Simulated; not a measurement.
C4H4O2: which of these isomers lies lowest?

4 of its isomers, all singlets with charge 0: A = diketene `C=C1CC(=O)O1`; B = 2(5H)-Furanone `O=C1C=CCO1`; C = 3-butynoic acid `C#CCC(=O)O`; D = methyl propiolate `C#CC(=O)OC`.

Shapes, held fixed at every level: PBE0-D4/def2-TZVP. Flexible molecules stand in one conformer, not always the lowest. Programs: an electronic-structure code.

Electronic energies in kJ/mol, without zero-point or thermal terms.

| level | kind | B − A | C − A | D − A |
| --- | --- | --- | --- | --- |
| HF/def2-TZVPP | Hartree–Fock | -83.2 | +14.5 | +76.7 |
| PBE-D4/def2-TZVPP | GGA | -64.0 | +57.4 | +111.9 |
| BHLYP-D4/def2-TZVPP | global hybrid | -79.8 | +31.3 | +91.2 |
| wB97X-V/def2-TZVPP | range-separated hybrid | -70.1 | +47.6 | +108.1 |
| MP2/def2-TZVPP | perturbation theory | -72.2 | +22.9 | +84.5 |
| CCSD/def2-TZVPP | coupled cluster or CI | -72.6 | +27.1 | +88.7 |
| CCSD(T)/CBS estimate | coupled cluster or CI | -74.2 | +26.0 | +87.2 |

The highest level, CCSD(T)/CBS estimate, puts B lowest of these. All levels agree on that. The B − A difference spans -83.2 to -64.0 kJ/mol over the levels. The CBS estimate extrapolates MP2 from def2-TZVPP and def2-QZVPP and adds CCSD(T) − MP2 in the triple-zeta set, cores frozen.

Run times: 24 timed runs behind this (inputs of 10 atoms) needed 1.1 s to 2.9 min of wall time each (median 9.3 s), on 4 threads of Arm Neoverse V1 or Intel Xeon Platinum 8488C (where recorded). Some hosts were shared, so the times are rough. The program was a development build.
